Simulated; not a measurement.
System: rock-salt SrSe. Method: PBEsol (PAW).

Numerical settings: plane-wave cutoff 520 eV, 10×10×10 k mesh, Fermi–Dirac smearing 0.01 eV, scalar-relativistic PAW data made under PBE.

The cell is scaled about its equilibrium volume:

```json
[
 {"V (Å³/atom)": "27.949", "P (GPa)": "3.21", "direct gap at Γ (eV)": "3.238", "smallest gap on the k mesh (eV)": "1.885"},
 {"V (Å³/atom)": "28.543", "P (GPa)": "2.03", "direct gap at Γ (eV)": "3.133", "smallest gap on the k mesh (eV)": "1.941"},
 {"V (Å³/atom)": "29.138", "P (GPa)": "0.96", "direct gap at Γ (eV)": "3.032", "smallest gap on the k mesh (eV)": "1.993"},
 {"V (Å³/atom)": "29.733", "P (GPa)": "0.00", "direct gap at Γ (eV)": "2.935", "smallest gap on the k mesh (eV)": "2.042"},
 {"V (Å³/atom)": "30.327", "P (GPa)": "-0.86", "direct gap at Γ (eV)": "2.843", "smallest gap on the k mesh (eV)": "2.087"},
 {"V (Å³/atom)": "30.922", "P (GPa)": "-1.64", "direct gap at Γ (eV)": "2.755", "smallest gap on the k mesh (eV)": "2.129"},
 {"V (Å³/atom)": "31.517", "P (GPa)": "-2.33", "direct gap at Γ (eV)": "2.670", "smallest gap on the k mesh (eV)": "2.168"}
]
```

The fundamental gap (2.04 eV at the equilibrium volume, with added k points) lies elsewhere than Γ–Γ.

Spin–orbit coupling is not included.

The program is a code for electronic structure.
